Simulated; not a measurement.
Input: A basis named .json is the Basis Set Exchange file of that set.

Input:
```yaml
crystal:
  periodic: [false, false, false]
  atoms:
    - {symbol: O, position_ang: [-0.00091616, -0.01015443, 0.67280603]}
    - {symbol: C, position_ang: [0.00071614, 0.00793741, -0.52591197]}
    - {symbol: H, position_ang: [-0.00265489, 0.95544190, -1.09932737]}
    - {symbol: H, position_ang: [0.00568738, -0.92183092, -1.12764904]}
basis:
  gaussian:
    orbitals: def2-QZVPPD.json
    fitting: {mean_field: def2-universal-jkfit, correlation: def2-QZVPPD-RIFIT.json}
magnetization: {spin_polarized: true, initial_magnetization: 2}
correlation: {method: mp2, electrons: outside_noble_gas}
```

Question: Which total energy does the run end on?

Answer: -114.19664 Eh (RI-MP2/def2-QZVPPD). This is formaldehyde's triplet (unrestricted reference, ⟨S²⟩ = 2.02) at the given geometry, not its singlet ground state. The basis has 195 functions.
